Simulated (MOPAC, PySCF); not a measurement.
C$_{2}$H$_{4}$O$_{2}$, SMILES `COC=O` (C–O–C–O torsion 0°), neutral singlet in the gas phase. 

Cartesian coordinates (Å):
```xyz
8

C     -1.0302    -0.0661     0.0605
O      0.2194    -0.7810    -0.0126
C      1.3070    -0.0024    -0.0767
O      1.3099     1.1984    -0.0773
H     -1.8005    -0.8312     0.1059
H     -1.1555     0.5614    -0.8224
H     -1.0514     0.5619     0.9516
H      2.2015    -0.6411    -0.1290
```
Charge 0, spin multiplicity 1.

All levels are single points at this geometry (r2SCAN-D4/def2-TZVPD); Pople sets use spherical d functions. Orbital energies aren't observables, and empty levels follow the basis.

HF/3-21G in PySCF gives HOMO (eV) = -12.31.

Estimate the HOMO (eV) from each of these levels: PBE-D3(BJ)/def2-TZVPD in PySCF; r2SCAN-D4/def2-TZVPD in PySCF; B3LYP/3-21G in PySCF; HF/STO-3G in PySCF; AM1 in MOPAC.


```tsv
level	HOMO (eV)
PBE-D3(BJ)/def2-TZVPD in PySCF	-6.73
r2SCAN-D4/def2-TZVPD in PySCF	-7.04
B3LYP/3-21G in PySCF	-7.47
HF/STO-3G in PySCF	-9.40
AM1 in MOPAC	-11.54
```
